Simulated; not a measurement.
A nudged elastic band was laid between two geometries of C3H7ClO (12 atoms, charge 0, multiplicity 1).

Computed with UKS B3LYP-D4/STO-3G.

* movable images: 7
* climbing image: yes
* spring: 5.0 eV/Å²
* optimiser: quadratic models (default)
* start path: through a guess of the saddle point
* force threshold: 0.05 eV/Å
* iteration limit: 60
* end points: relaxed

Image 0:

```xyz
12
Properties=species:S:1:pos:R:3
C -1.609 0.944 -0.436
O -0.891 -0.251 0.057
C 0.516 0.009 0.047
C 1.266 -1.322 0.338
Cl 1.016 1.286 1.382
H -1.304 1.204 -1.472
H -1.426 1.816 0.225
H -2.684 0.686 -0.422
H 0.866 0.493 -0.897
H 1.055 -2.042 -0.469
H 0.925 -1.742 1.295
H 2.349 -1.136 0.386
```

Image 8:

```xyz
12
Properties=species:S:1:pos:R:3
C -1.921 1.286 -0.702
O -1.297 0.046 -0.459
C 0.826 0.017 -0.022
C 1.267 -1.386 0.401
Cl 0.937 1.275 1.305
H -1.646 1.688 -1.690
H -1.958 2.003 0.137
H -1.529 -0.162 0.517
H 1.273 0.420 -0.949
H 1.050 -2.088 -0.421
H 0.726 -1.719 1.301
H 2.350 -1.436 0.617
```

(1) What changes between the two ends?

(2) Give the energies along the band, and the barrier.

(3) What is the geometry of the highest image?

Answers

(1) Bonds broken: C1–H8, O2–C3. Bonds formed: O2–H8. C3H7ClO becomes C2H4Cl + CH3O.

(2) It converged. The highest image is number 6 of 0 to 8, 491.9 kJ/mol above the first end and 42.8 kJ/mol above the last; the last end lies 449.1 kJ/mol above the first. The profile has 2 maxima (images 2, 6) with wells between them (image 3): this band takes more than one step, which may be the mechanism or a detour left from its start path. Neighbouring images differ by up to 3.2 eV, so the band resolves the path poorly. A vibrational analysis at the climbing image gives one clearly imaginary mode, 900i cm⁻¹: a first-order saddle point. The orbitals stay closed-shell, which can raise the energy where a bond breaks towards radicals; this wasn't checked here. Limits of this set-up: minimal basis.

```tsv
image	path coordinate (Å)	energy (kJ/mol)	C1–H8 (Å)	O2–C3 (Å)	O2–H8 (Å)
0	0.00	0.0	1.11	1.43	2.08
1	0.83	4.5	1.11	1.43	2.09
2	1.66	10.1	1.11	1.43	2.12
3	2.50	8.0	1.11	1.43	2.15
4	3.33	10.7	1.11	1.43	2.10
5	4.16	181.9	1.15	1.42	1.64
6	4.99	491.9	1.77	1.47	1.04
7	6.21	451.7	1.93	2.15	1.02
8	7.43	449.1	1.93	2.17	1.02
```

(3) 
```xyz
12
Properties=species:S:1:pos:R:3
C -1.784 1.381 -0.454
O -0.869 -0.057 -0.341
C 0.533 0.066 0.095
C 1.154 -1.342 0.316
Cl 0.657 1.060 1.680
H -2.161 1.189 -1.504
H -0.943 2.109 -0.658
H -1.486 -0.087 0.498
H 1.057 0.655 -0.691
H 1.085 -1.919 -0.620
H 0.621 -1.877 1.116
H 2.212 -1.233 0.598
```

Time of the run: 13 min on 1 thread of Arm Neoverse V1, with other jobs on the host, peak memory 0.15 GiB.
